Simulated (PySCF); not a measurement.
# CH2 (SMILES [CH2]): U-r2SCAN/cc-pVTZ

What is the vertical ionisation energy of CH2 at U-r2SCAN/cc-pVTZ? The job is set up through a Python script.

The calculation is run with PySCF 2.14.0.

4 further runs of the same task are left out: 4 set aside as unsound or not needed.

### Step 1. The molecule

CH2: 3 atoms, total charge 0, spin state triplet. As SMILES, `[CH2]`. The shape is that of a GFN2-xTB optimisation.

Bond lengths: C1–H2 1.062 Å, C1–H3 1.062 Å. Angles: H2–C1–H3 135.1°.

### Step 2. A single-point energy at U-r2SCAN/cc-pVTZ

run.py reads:

```python
from pyscf import gto, dft

molecule = gto.Mole()
molecule.atom = '''
C      0.304643    -0.389643     0.128407
H      1.036382     1.382732     0.719683
H     -1.341025    -0.993089    -0.848090
'''
molecule.max_memory = 1860
molecule.basis = 'cc-pvtz'
molecule.spin = 2
molecule.charge = 0
molecule.verbose = 3
molecule.unit = 'bohr'
molecule.build()

myscf = dft.UKS(molecule)
myscf.xc = 'r2scan'
myscf.conv_tol = 1e-10
myscf.grids.level = 5
myscf.kernel()
if not myscf.converged:
    myscf = myscf.newton().run(myscf.mo_coeff, myscf.mo_occ)

etot = myscf.e_tot
print('E = %.10f Eh' % etot)
```

The run is started by

```sh
$ OMP_NUM_THREADS=1 python run.py
```

Log:

```text
WARN: HOMO -0.195882927932876 >= LUMO -0.226796013021842

converged SCF energy = -39.1449573911005  <S^2> = 2.0098684  2S+1 = 3.0065717
E = -39.1449573911 Eh
```

It took 9.9 s on 1 thread of Arm Neoverse V2, shared host; peak memory 0.32 GiB.

### Step 3. The doublet cation

job.py reads:

```python
from pyscf import gto, dft

mol = gto.Mole()
mol.atom = '''
C      0.304643    -0.389643     0.128407
H      1.036382     1.382732     0.719683
H     -1.341025    -0.993089    -0.848090
'''
mol.verbose = 4
mol.spin = 1
mol.max_memory = 1860
mol.charge = 1
mol.unit = 'bohr'
mol.basis = 'cc-pvtz'
mol.build()

ks = dft.UKS(mol, xc='r2scan')
ks.conv_tol = 1e-10
ks.grids.level = 5
ks.kernel()
if not ks.converged:
    ks = ks.newton().run(ks.mo_coeff, ks.mo_occ)

etot = ks.e_tot
print('Final energy', etot)
```

The run is started by

```sh
$ OMP_NUM_THREADS=1 python job.py
```

Log:

```text
PySCF version 2.14.0

[INPUT] num. atoms = 3
[INPUT] num. electrons = 7
[INPUT] charge = 1
[INPUT] spin (= nelec alpha-beta = 2S) = 1
[INPUT] symmetry False subgroup None
[INPUT] Mole.unit = bohr
[INPUT] Symbol           X                Y                Z      unit          X                Y                Z       unit  Magmom
[INPUT]  1 C      0.161210133066  -0.206190195995   0.067950058123 AA    0.304643000000  -0.389643000000   0.128407000000 Bohr   0.0
[INPUT]  2 H      0.548429736208   0.731710263210   0.380839842687 AA    1.036382000000   1.382732000000   0.719683000000 Bohr   0.0
[INPUT]  3 H     -0.709639869274  -0.525520067215  -0.448789900809 AA   -1.341025000000  -0.993089000000  -0.848090000000 Bohr   0.0

nuclear repulsion = 6.25012674040926
number of shells = 21
number of NR pGTOs = 74
number of NR cGTOs = 58
basis = cc-pvtz
ecp = {}

[... 37 lines left out ...]
WARN: HOMO -0.226796013021838 >= LUMO -0.226796013021842
[... 38 lines left out ...]
converged SCF energy = -38.752994328859  <S^2> = 0.75345184  2S+1 = 2.0034489
Final energy -38.752994328858975
```

Run time: 9.9 s. Hardware: 1 thread of Arm Neoverse V2, shared host; peak memory 0.32 GiB.

### Step 4. What came out

At U-r2SCAN/cc-pVTZ:

| quantity | value |
| --- | --- |
| triplet CH2: total energy | -39.14496 Eh |
| triplet CH2: dipole moment | 0.58 D |
| triplet CH2: HOMO energy (highest over α and β) | -6.14 eV |
| triplet CH2: LUMO energy (lowest over α and β) | -2.18 eV |
| triplet CH2: ⟨S²⟩ | 2.010 |
| doublet cation: total energy | -38.75299 Eh |
| doublet cation: HOMO energy (highest over α and β) | -17.62 eV |
| doublet cation: LUMO energy (lowest over α and β) | -14.89 eV |
| doublet cation: ⟨S²⟩ | 0.753 |
| vertical ionisation energy (to the doublet cation) | 10.666 eV |

In words: Removing an electron at fixed nuclei costs 10.67 eV (1029 kJ/mol).
